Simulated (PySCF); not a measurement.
# C5H8S: a tour of settings

Aim: see how C5H8S (`S=C1CCCC1`) answers to the choice of functional, basis, grid and SCF options.

Computed with PySCF 2.14.0, with density-fitted response routines of our own, on a single molecule, in the gas phase or a continuum. Atoms count from 0, in the outputs and in this text.

## (1) The molecule as given

14 atoms, charge 0, multiplicity 1; geometry from: GFN2-xTB.

Bonds of the start (Å): S0–C1 1.62, C1–C2 1.50, C2–C3 1.53, C3–C4 1.53, C4–C5 1.53, C5–C1 1.50, C2–H6 1.09, C2–H7 1.09, C3–H8 1.09, C3–H9 1.09, C4–H10 1.09, C4–H11 1.09, C5–H12 1.09, C5–H13 1.09.

## (2) Excited states and response: HSE06/def2-SVPD

The job: settings as JSON, then the geometry in Å.

```
{"job": {"kind": "uv", "xc": "HSE06", "basis": "def2-SVPD", "nstates": 3, "ntriplets": 2, "tda": false, "scf": {"guess": "sap"}}, "charge": 0, "multiplicity": 1}
S      0.380833     2.656957     1.153764
C      0.169599     1.184520     0.515443
C     -1.151534     0.520588     0.292160
C     -0.837640    -0.686219    -0.592831
C      0.584730    -1.071592    -0.180064
C      1.265997     0.277229     0.055796
H     -1.539087     0.196494     1.263000
H     -1.883916     1.205876    -0.134518
H     -1.546651    -1.500438    -0.455194
H     -0.853238    -0.389482    -1.642958
H      0.561126    -1.641859     0.750242
H      1.090925    -1.668878    -0.936324
H      1.669039     0.676074    -0.880359
H      2.089138     0.240256     0.769679
```

Method: TDDFT HSE06/def2-SVPD, vertical, gas phase, core orbitals frozen in the response.

Launch:

```sh
$ OMP_NUM_THREADS=1 python probes_run.py task.json out
```

One launch serves the whole session: the jobs run in the order shown.

Output:

```text
final grid: 110768 points
cycle   1  E = -460.5007724513  dE =  1.198e+02  |g| = 1.143e+01  |ddm| = 3.258e+02
cycle   2  E = -359.0995720766  dE =  1.014e+02  |g| = 1.557e+01  |ddm| = 3.555e+02
cycle   3  E = -572.9059828928  dE = -2.138e+02  |g| = 7.096e+00  |ddm| = 1.762e+02
cycle   4  E = -567.0251944206  dE =  5.881e+00  |g| = 5.998e+00  |ddm| = 5.434e+01
cycle   5  E = -551.0444792225  dE =  1.598e+01  |g| = 9.679e+00  |ddm| = 8.920e+01
cycle   6  E = -575.8311047825  dE = -2.479e+01  |g| = 6.630e+00  |ddm| = 4.352e+01
cycle   7  E = -586.3010977744  dE = -1.047e+01  |g| = 4.100e+00  |ddm| = 2.998e+01
cycle   8  E = -590.6755489413  dE = -4.374e+00  |g| = 2.074e+00  |ddm| = 9.331e+00
cycle   9  E = -592.8449531708  dE = -2.169e+00  |g| = 5.271e-01  |ddm| = 5.840e+00
cycle  10  E = -592.8422456433  dE =  2.708e-03  |g| = 5.949e-01  |ddm| = 1.922e+00
cycle  11  E = -592.9299974418  dE = -8.775e-02  |g| = 1.206e-01  |ddm| = 1.350e+00
cycle  12  E = -592.9331643644  dE = -3.167e-03  |g| = 9.446e-02  |ddm| = 2.984e-01
cycle  13  E = -592.9356309735  dE = -2.467e-03  |g| = 1.913e-02  |ddm| = 2.594e-01
cycle  14  E = -592.9357156637  dE = -8.469e-05  |g| = 6.924e-03  |ddm| = 4.966e-02
cycle  15  E = -592.9357281337  dE = -1.247e-05  |g| = 1.960e-03  |ddm| = 1.445e-02
cycle  16  E = -592.9357290981  dE = -9.644e-07  |g| = 3.771e-04  |ddm| = 4.186e-03
cycle  17  E = -592.9357291524  dE = -5.430e-08  |g| = 5.647e-05  |ddm| = 8.784e-04
cycle  18  E = -592.9357291530  dE = -6.539e-10  |g| = 2.839e-05  |ddm| = 1.931e-04
converged SCF energy = -592.9357291530

Static polarisability (au): isotropic 78.875, principal 60.685 75.516 100.423

Singlet excitations
state   eV       nm        f      main configurations
  1   2.4824    499.5   0.00002   H->L 1.00
  2   5.5168    224.7   0.23686   H-1->L 0.94
  3   5.5856    222.0   0.02419   H->L+1 0.97

Triplet excitations (Tamm-Dancoff, eV): 2.0320 3.1318
```

Wall time 47 s (1 thread of Intel Xeon Platinum 8488C, shared host); peak memory 0.86 GiB.

Frontier orbitals and where they lie:

```csv
orbital,eV,atoms
HOMO−3,-9.60,"S0 24 %, C4 16 %, C3 16 %"
HOMO−2,-9.25,"C4 20 %, C3 20 %, H10 12 %"
HOMO−1,-7.56,"S0 51 %, C1 27 %, C5 6 %"
HOMO,-5.81,"S0 75 %, C1 13 %, C5 4 %"
LUMO,-2.35,"C1 39 %, S0 38 %, C5 6 %"
LUMO+1,0.10,"S0 15 %, C4 11 %, C3 11 %"
LUMO+2,0.96,"S0 34 %, H11 8 %, H8 8 %"
```

With each of the 3 states as a Gaussian band of 0.4 eV half-width at 1/e, the curve within the window shown has maxima at 225 nm (ε 11,000) L/(mol cm). Beyond the last state computed it falls off for lack of states. The curve at chosen wavelengths:

nm, ε (L/mol/cm) and a bar:
```
      211       4657 ##############
      229       9899 ##############################
      247       2275 #######
      265        133 
      283          3 
      300          0 
      318          0 
      336          0 
      354          0 
      372          0 
      390          0 
      408          0 
      426          0 
      443          0 
      461          1 
      479          1 
      497          1 
      515          1 
      533          1 
      551          1 
      569          0 
      586          0 
      604          0 
      622          0 
      640          0 
      658          0
```

Leading natural transition orbitals of singlet state 2: the hole lies on S0 53 %; C1 19 %; H6, H12 about 6 % each; the particle on C1 39 %; S0 36 %; H6, H12 about 6 % each.

Leading natural transition orbitals of singlet state 1: the hole lies on S0 82 %; the particle on C1 43 %; S0 38 %.

Ground-state properties from the same run:

```csv
property,computed
dipole moment (D),3.31
polarisability (Å³),11.69
HOMO–LUMO gap (eV),3.46
−ε(HOMO) (eV),5.81
```

Orbitals, density, ELF and potential are computed afterwards from the orbital file.

Frontier orbitals at HSE06/def2-SVPD, with the share of their density that lies nearest to each atom:

```csv
orbital,energy (eV),lies on
HOMO,-5.81,S0 82 %
LUMO,-2.35,C1 42 %; S0 37 %
```

ELF in a plane through or near 8 of the atoms.

Ten even steps from '0' (0.00) to '9' (0.99):
```
0000000000000000000000000000
0000000000000000000000000000
0000000000000000000000000000
0000000000000012310000000000
0000000011000137850000000000
0000000799721368960004420000
0000003999964556840048873000
0000003999968826530279985200
0000000367614867965666985200
0000000013787217238725385200
0000000013777226238735385200
0000000377624867965667985200
0000003999968822520289985200
0000003999954556840058873000
0000000799711369960014520000
0000000011000137850000000000
0000000000000013310000000000
0000000000000000000000000000
0000000000000000000000000000
0000000000000000000000000000
```
The map spans 11.0 Å across and 9.3 Å up, centred on the molecule. Atoms in the plane (x, y in Å): S0 (2.9, 0.0), C1 (1.3, 0.0), C2 (0.4, -1.2), C3 (-1.0, -0.7), C4 (-1.0, 0.7), C5 (0.4, 1.2), H8 (-1.7, -1.3), H11 (-1.7, 1.3).

On the surface of density 0.002 e/bohr³ the electrostatic potential runs from -1.26 V near S0 to 0.96 V near H12.

## (3) Spin-spin couplings: OLYP/Sadlej pVTZ

Settings changed since step 2:

```diff
@@ -1,2 +1,2 @@
-{"job": {"kind": "uv", "xc": "HSE06", "basis": "def2-SVPD", "nstates": 3, "ntriplets": 2, "tda": false, "scf": {"guess": "sap"}}, "charge": 0, "multiplicity": 1}
+{"job": {"kind": "j", "xc": "OLYP", "basis": "Sadlej pVTZ", "scf": {"conv": 1e-11, "aux": "def2-universal-jkfit"}}, "charge": 0, "multiplicity": 1}
 S      0.380833     2.656957     1.153764
```

Level: OLYP/Sadlej pVTZ indirect spin-spin coupling, non-relativistic, gas phase.

Output:

```text
final grid: 110768 points
cycle   1  E = -593.4346368745  dE =  5.528e-01  |g| = 4.726e-01  |ddm| = 4.166e+01
cycle   2  E = -593.3569142613  dE =  7.772e-02  |g| = 7.074e-01  |ddm| = 1.074e+01
cycle   3  E = -593.4988669512  dE = -1.420e-01  |g| = 1.143e-01  |ddm| = 5.752e+00
cycle   4  E = -593.4982893755  dE =  5.776e-04  |g| = 1.215e-01  |ddm| = 1.509e+00
cycle   5  E = -593.5025269564  dE = -4.238e-03  |g| = 2.118e-02  |ddm| = 7.955e-01
cycle   6  E = -593.5026431967  dE = -1.162e-04  |g| = 5.409e-03  |ddm| = 2.609e-01
cycle   7  E = -593.5026516148  dE = -8.418e-06  |g| = 9.440e-04  |ddm| = 5.983e-02
cycle   8  E = -593.5026519345  dE = -3.197e-07  |g| = 2.056e-04  |ddm| = 1.639e-02
cycle   9  E = -593.5026519475  dE = -1.292e-08  |g| = 6.288e-05  |ddm| = 3.351e-03
cycle  10  E = -593.5026519486  dE = -1.186e-09  |g| = 1.981e-05  |ddm| = 6.868e-04
cycle  11  E = -593.5026519487  dE = -8.845e-11  |g| = 6.963e-06  |ddm| = 2.628e-04
cycle  12  E = -593.5026519488  dE = -1.660e-11  |g| = 5.350e-07  |ddm| = 7.436e-05
cycle  13  E = -593.5026519487  dE =  2.501e-12  |g| = 3.311e-07  |ddm| = 6.410e-06
converged SCF energy = -593.5026519487

Indirect spin-spin couplings (Hz)
  i      j    bonds     total        FC       PSO       DSO        SD
  0 S    1 C    1    -39.755   -24.202   -15.595     0.042         -
  0 S    2 C    2     -0.832     0.653    -1.477    -0.008         -
  0 S    3 C    3      0.247     0.401    -0.133    -0.021         -
  0 S    4 C    3      0.246     0.402    -0.135    -0.021         -
  0 S    5 C    2     -0.826     0.659    -1.477    -0.008         -
  0 S    6 H    3      0.750     0.974    -0.186    -0.039         -
  0 S    7 H    3      0.475     0.888    -0.399    -0.014         -
  0 S    8 H    4     -0.160     0.024    -0.085    -0.099         -
  0 S    9 H    4     -0.207    -0.033    -0.106    -0.067         -
  0 S   10 H    4     -0.209    -0.032    -0.109    -0.068         -
  0 S   11 H    4     -0.162     0.023    -0.086    -0.099         -
  0 S   12 H    3      0.758     0.983    -0.187    -0.038         -
  0 S   13 H    3      0.472     0.883    -0.397    -0.015         -
  1 C    2 C    1     32.611    34.672    -2.354     0.294         -
  1 C    3 C    2      3.607     3.718    -0.175     0.064         -
  1 C    4 C    2      3.603     3.715    -0.176     0.064         -
  1 C    5 C    1     32.609    34.666    -2.351     0.293         -
  1 C    6 H    2     -8.842    -8.880    -0.088     0.126         -
  1 C    7 H    2     -5.226    -4.972    -0.298     0.043         -
  1 C    8 H    3      8.839     9.021     0.166    -0.348         -
  1 C    9 H    3      0.024     0.074    -0.068     0.018         -
  1 C   10 H    3      0.009     0.062    -0.069     0.016         -
  1 C   11 H    3      8.801     8.983     0.165    -0.348         -
  1 C   12 H    2     -8.839    -8.876    -0.089     0.126         -
  1 C   13 H    2     -5.254    -5.004    -0.294     0.044         -
  2 C    3 C    1     26.381    26.547    -0.399     0.233         -
  2 C    4 C    2      0.647     0.788    -0.178     0.038         -
  2 C    5 C    2     11.882    12.112    -0.256     0.026         -
  2 C    6 H    1    111.088   109.453     0.613     1.023         -
  2 C    7 H    1    121.070   119.641     0.444     0.986         -
  2 C    8 H    2     -2.034    -2.000     0.088    -0.122         -
  2 C    9 H    2     -3.463    -3.426     0.024    -0.062         -
  2 C   10 H    3      0.697     0.705     0.009    -0.017         -
  2 C   11 H    3      6.202     6.357     0.285    -0.440         -
  2 C   12 H    3      0.262     0.384     0.100    -0.222         -
  2 C   13 H    3      3.557     3.721     0.202    -0.367         -
  3 C    4 C    1     24.877    25.038    -0.386     0.224         -
  3 C    5 C    2      0.654     0.794    -0.178     0.038         -
  3 C    6 H    2     -3.907    -3.863     0.042    -0.086         -
  3 C    7 H    2     -0.878    -0.840     0.104    -0.142         -
  3 C    8 H    1    117.259   115.821     0.543     0.895         -
  3 C    9 H    1    111.921   110.397     0.581     0.943         -
  3 C   10 H    2     -3.822    -3.771     0.043    -0.094         -
  3 C   11 H    2     -2.467    -2.413     0.094    -0.149         -
  3 C   12 H    3      0.108     0.139     0.039    -0.070         -
  3 C   13 H    3      8.258     8.397     0.294    -0.433         -
  4 C    5 C    1     26.395    26.558    -0.396     0.233         -
  4 C    6 H    3      0.131     0.161     0.037    -0.068         -
  4 C    7 H    3      8.281     8.421     0.294    -0.433         -
  4 C    8 H    2     -2.472    -2.417     0.094    -0.149         -
  4 C    9 H    2     -3.826    -3.775     0.043    -0.094         -
  4 C   10 H    1    111.877   110.352     0.582     0.942         -
  4 C   11 H    1    117.290   115.851     0.544     0.895         -
  4 C   12 H    2     -3.848    -3.804     0.043    -0.087         -
  4 C   13 H    2     -0.902    -0.864     0.104    -0.142         -
  5 C    6 H    3      0.248     0.369     0.098    -0.219         -
  5 C    7 H    3      3.598     3.763     0.203    -0.368         -
  5 C    8 H    3      6.206     6.361     0.285    -0.440         -
  5 C    9 H    3      0.686     0.693     0.009    -0.017         -
  5 C   10 H    2     -3.480    -3.443     0.024    -0.061         -
  5 C   11 H    2     -2.030    -1.996     0.088    -0.122         -
  5 C   12 H    1    111.158   109.525     0.612     1.022         -
  5 C   13 H    1    120.972   119.541     0.446     0.985         -
  6 H    7 H    2    -21.292   -21.143     1.691    -1.840         -
  6 H    8 H    3      7.476     7.330    -0.030     0.177         -
  6 H    9 H    3      8.896     9.636     1.816    -2.557         -
  6 H   10 H    4      0.178    -0.054    -0.462     0.694         -
  6 H   11 H    4     -0.958    -0.487     1.328    -1.799         -
  6 H   12 H    4     -4.015    -3.452     1.431    -1.994         -
  6 H   13 H    4     -0.222     0.031     0.734    -0.987         -
  7 H    8 H    3      0.211     0.498     0.885    -1.172         -
  7 H    9 H    3      6.422     6.259    -0.030     0.192         -
  7 H   10 H    4     -0.883    -0.403     1.346    -1.826         -
  7 H   11 H    4      0.687     1.137     1.338    -1.788         -
  7 H   12 H    4     -0.195     0.062     0.742    -1.000         -
  7 H   13 H    4     -2.584    -1.981     1.393    -1.995         -
  8 H    9 H    2    -12.445   -12.075     1.808    -2.178         -
  8 H   10 H    3      5.343     5.270     0.051     0.022         -
  8 H   11 H    3      0.401     0.681     0.777    -1.057         -
  8 H   12 H    4     -0.971    -0.499     1.328    -1.800         -
  8 H   13 H    4      0.694     1.144     1.337    -1.786         -
  9 H   10 H    3      9.666    10.470     1.873    -2.678         -
  9 H   11 H    3      5.352     5.279     0.051     0.022         -
  9 H   12 H    4      0.169    -0.061    -0.455     0.685         -
  9 H   13 H    4     -0.886    -0.406     1.347    -1.827         -
 10 H   11 H    2    -12.468   -12.098     1.807    -2.177         -
 10 H   12 H    3      8.869     9.609     1.813    -2.553         -
 10 H   13 H    3      6.464     6.300    -0.034     0.198         -
 11 H   12 H    3      7.469     7.322    -0.030     0.177         -
 11 H   13 H    3      0.208     0.497     0.888    -1.177         -
 12 H   13 H    2    -21.385   -21.240     1.688    -1.834         -
```

It took 42 s on 1 thread of Intel Xeon Platinum 8488C, shared host; peak memory 0.69 GiB.

This basis has no tight s functions, so the Fermi-contact terms are rough.

Couplings of 1 Hz or more over one to four bonds, nine at most for each number, with means over like pairs (isotopes 13C, 1H, 33S):

```csv
pair,bonds,J (Hz),Fermi contact (Hz),dihedral (°)
C2–H6,1,116.1,114.5,–
C3–H8,1,114.6,113.1,–
S0–C1,1,-39.8,-24.2,–
C1–C2,1,32.6,34.7,–
C2–C3,1,26.4,26.6,–
C3–C4,1,24.9,25.0,–
H6–H7,2,-21.3,-21.2,–
H8–H9,2,-12.5,-12.1,–
C2–C5,2,11.9,12.1,–
C1–H6,2,-7.0,-6.9,–
C1–C3,2,3.6,3.7,–
C3–H10,2,-3.1,-3.1,–
C2–H8,2,-2.8,-2.7,–
C3–H6,2,-2.4,-2.3,–
H6–H8,3,7.0,6.8,36
H8–H10,3,5.3,5.3,-42
H8–H11,3,5.0,5.6,–
H6–H9,3,4.5,5.1,–
C1–H8,3,4.4,4.5,–
C3–H12,3,4.2,4.3,–
C2–H10,3,3.4,3.5,–
C2–H12,3,1.9,2.1,–
H6–H12,4,-3.3,-2.7,–
```

Where two rows join the same classes of atoms, they are different kinds of pair (such as cis and trans), each a mean over its own pairs alone.

Means hide unlike values in this fixed geometry: H8–H11 from 0.4 to 9.7 Hz; H6–H9 from 0.2 to 8.9 Hz; C1–H8 from 0.0 to 8.8 Hz. They hold only if the pairs exchange fast.

The spin-dipole term was not solved, so all couplings lack that part.

The response was solved for the nuclei of C, H alone, so couplings that need other nuclei can be missing.

Quadrupole couplings from the field gradients of the same density:

```csv
atom,isotope,eQq/h (MHz),η
S0,33S,39.5,0.17
```

(Part 1 of 2 ends here.)
